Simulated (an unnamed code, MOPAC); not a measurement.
Molecule: C₃H₆Cl, net charge 0, doublet state. SMILES: [CH](C)CCl

Atoms: C1, C2, C3, H4, H5, Cl6, H7, H8, H9, H10. Bonds: C1-C2, C1-C3, C1-H4, C2-H5, C2-H7, C2-H8, C3-Cl6, C3-H9, C3-H10.

Bond lengths (Å) and angles (degrees) optimised at AM1 with MOPAC; MNDO with MOPAC; B3LYP/LANL2DZ with the unnamed code; MP2/6-31G* with the unnamed code, each started from the B3LYP-D3(BJ)/def2-TZVP structure (unnamed code) of the last column. A row stands for all coordinates that are equal there; 13 of 23 kinds are shown. 6-31G* holds six Cartesian d functions. At AM1 the CH₂Cl group turned about C1-C3 into another conformer, with Cl in the plane of the three carbons and anti to C2, whereas in the B3LYP-D3(BJ)/def2-TZVP structure Cl stands well out of that plane. The AM1 differences, that of C3-Cl6 above all, thus mix the change of method with that of conformer. No wavenumbers are given for the AM1, MNDO, B3LYP/LANL2DZ and MP2/6-31G* structures, so these may be saddle points.

```
coordinate    AM1   MNDO  B3LYP/LANL2DZ  MP2/6-31G*  B3LYP-D3(BJ)/def2-TZVP
----------  -----  -----  -------------  ----------  ----------------------
C1-C2       1.460  1.484          1.501       1.489                   1.483
C1-C3       1.462  1.480          1.442       1.474                   1.452
C1-H4       1.094  1.089          1.090       1.085                   1.083
C2-H5       1.121  1.112          1.103       1.100                   1.099
C2-H7       1.121  1.110          1.099       1.093                   1.091
C2-H8       1.118  1.109          1.096       1.095                   1.093
C3-Cl6      1.757  1.814          2.074       1.827                   1.893
C3-H9       1.120  1.107          1.089       1.091                   1.087
C2-C1-C3    120.1  125.3          123.2       120.7                   121.8
C1-C3-Cl6   112.8  110.0          108.1       111.4                   110.3
C2-C1-H4    119.5  117.5          117.9       118.8                   118.7
C3-C1-H4    120.4  117.2          118.0       117.5                   117.8
C1-C2-H5    110.0  110.2          110.6       111.1                   110.7
```

Mean signed difference of all 9 bond lengths from B3LYP-D3(BJ)/def2-TZVP: AM1 0.001 Å, MNDO 0.005 Å, B3LYP/LANL2DZ 0.024 Å, MP2/6-31G* -0.002 Å.
